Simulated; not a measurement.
# What a trial cell of Cd2O3 relaxes into

Level of theory: DFT PBE, scalar-relativistic, plane waves, PAW.

The start puts Cd2O3 on the sites of a reported Ga3Ni2 cell (P-3m1, No. 164), with Cd in place of Ni, O in place of Ga, at a guessed volume.

Input of the last, converged step (default PAW datasets):

```yaml
crystal:
  lattice:
    - [3.5403198951, 0.0, 0.0]
    - [-1.7701599476, 3.0660069667, 0.0]
    - [0.0, 0.0, 6.1478834943]
  atoms:
    - { symbol: Cd, position: [0.3333333333, 0.6666666667, 0.223040455] }
    - { symbol: Cd, position: [0.6666666667, 0.3333333333, 0.776959545] }
    - { symbol: O, position: [0.0, 0.0, 0.0] }
    - { symbol: O, position: [0.3333333333, 0.6666666667, 0.6491173261] }
    - { symbol: O, position: [0.6666666667, 0.3333333333, 0.3508826739] }
basis:
  ecutwfc: 420
kpoints:
  mp_grid: { grid: [12, 12, 6] }
hamiltonian:
  xc: pbe
scf:
  occupations: { method: gaussian, width: 0.1 }
output:
  forces: true
  stress: true
  eigenvalues: true
relax:
  adjacent_minimum: "off"
  f_tol: 0.01
  max_steps: 80
  cell: { stress_tol: 0.05 }
```

Launched as:

```bash
dft run input.yaml --threads 1 --pin off --max-ram 2560MiB --backend cpu --events-out ev --progress --plain --runs-dir out
```

The program printed at the end:

```
SCF converged after 6 iterations
Free energy (F): -18205.627554 eV
Harris-Foulkes:  -18205.627554 eV  (|F-HF|=1.09e-11)
Internal energy: -18205.583613 eV  (E = F + TS)
E sigma→0 (E₀):  -18205.605583 eV
Entropy (-TS):   -0.043940 eV (-8.788 meV/atom)
Fermi energy:    9.250719 eV
--- Per-component energies (eV) ---
  E_band       = -851.943064
  E_kinetic    = 1524.050766
  E_local      = -7125.712608  (includes V_loc(G=0)·N_el)
  E_nonlocal   = 215.441394
  E_hartree    = 3220.481839
  E_xc         = -570.770271
  E_vxc        = -720.303276  (∫ρ·V_xc dr)
  E_paw        = -8639.697890  (= ΣΔE_a)
  E_vpaw       = -1186.389830  (= ΣTr[D̂ρ^β])
  E_aug_tail   = 0.007001  (compensation charges beyond the density's cutoff)
  E_ewald      = -6829.383845
  E_smearing   = -0.043940  (= −TS)
  E_closure    = 0.000000  (closes the sum)
  Σ components = -18205.627554   (vs F -18205.627554, Δ=0.00e0)
--- Forces (eV/Å), atoms counted from 1 ---
  atom   1  Cd     0.00000000     0.00000000    -0.00039707
  atom   2  Cd     0.00000000     0.00000000     0.00039707
  atom   3  O      0.00000000     0.00000000     0.00000000
  atom   4  O      0.00000000     0.00000000     0.00434300
  atom   5  O      0.00000000     0.00000000    -0.00434300
  max |Σ_I F_I| component: 1.16e-17 eV/Å
--- Stress (GPa, compression-positive) ---
       -0.035561       0.000000       0.000000
        0.000000      -0.035561       0.000000
        0.000000       0.000000       0.010316
  P = ⅓ Tr σ = -0.0203 GPa (-0.203 kbar)
--- Relaxed structure (2 steps of the walk, 2 accepted, 1 SCFs on fresh bases) ---
  F+E_penalty+E_count = -18205.62755352 eV   max|allowed force component| = 4.343e-3 eV/Å   (the final SCF, on the basis selected at the relaxed cell)
  cell:  # Å, volume = 66.8406 Å³
    - [3.541315, 0.000000, 0.000000]
    - [-1.770658, 3.066869, 0.000000]
    - [0.000000, 0.000000, 6.154327]
  atoms:
    - { symbol: Cd, position: [0.333333, 0.666667, 0.223107] }
    - { symbol: Cd, position: [0.666667, 0.333333, 0.776893] }
    - { symbol: O, position: [0.000000, 0.000000, 0.0] }
    - { symbol: O, position: [0.333333, 0.666667, 0.649365] }
    - { symbol: O, position: [0.666667, 0.333333, 0.350635] }
```

Total energies depend on the potentials used, so only differences within one code and one set of settings carry meaning.

The result has space group P-3m1 (No. 164). 

Against the elements it lies at -0.36 eV/atom. The zero of energy is the elements' standard structures at the same level (O₂ as a molecule); no fitted shifts are applied.

The k mesh leaves about 4 meV/atom of noise in metals.

A structure relaxed within its symmetry needn't be a true minimum.

Time and hardware: 5 timed runs behind this (inputs of 2 to 5 atoms) needed 6.1 s to 2.4 min of wall time each (median 39 s), on one thread (processor not recorded). Among them: PBE single point, 6.1 s; PBE cell relaxation (2 runs), 70 s to 2.4 min each. This isn't a like-for-like benchmark. The program was a development build.
